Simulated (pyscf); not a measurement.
Structures and frequencies: ωB97X-D3(BJ)/def2-SVP in PySCF.

Question: Estimate by transition-state theory the rate constant of `[CH3][In]([CH3])[CH3]` + `[NH3]` → `[CH4]` + `[CH3][In]([CH3])[NH2]` (singlet surface; C–In, H–N broken, C–H, In–N formed) at 900 K, with ωB97M-D3(BJ)/def2-TZVP energies (ideal gas, 1 atm, RRHO with modes under 100 cm⁻¹ raised to 100, one conformer, symmetry number 3 for ammonia and 1 for the saddle and for trimethylindium, whose threefold symmetry is thus left out, R ln 2 for chiral ones without a mode under 150 cm⁻¹; no tunnelling).

Answer: The electronic barrier is 18.6 kcal/mol and the thermal terms add +30.3, so ΔG‡ = 48.9 kcal/mol. With k_BT/h = 1.88e+13 s⁻¹ and RT = 1.788 kcal/mol, and a volume of 1.23e-19 cm³ per molecule at 1 atm, k = 3.1e-18 cm³ molecule⁻¹ s⁻¹. Wigner's tunnelling factor for 1575i cm⁻¹ would be 1.26. A shift of 1 kcal/mol in the barrier changes k by a factor 1.7. On the reactant side the descent ends in an adduct with a In–N contact, 18.6 kcal/mol under the separated species and 35.6 kcal/mol under the saddle at ωB97X-D3(BJ)/def2-TZVP. What is counted as formed (In–N) is already present as a longer contact in the reactant adduct; forming that adduct is a step of its own. One saddle was located; it need not be the lowest between these sides. Elements past Kr carry the def2 core potentials, without spin-orbit coupling.
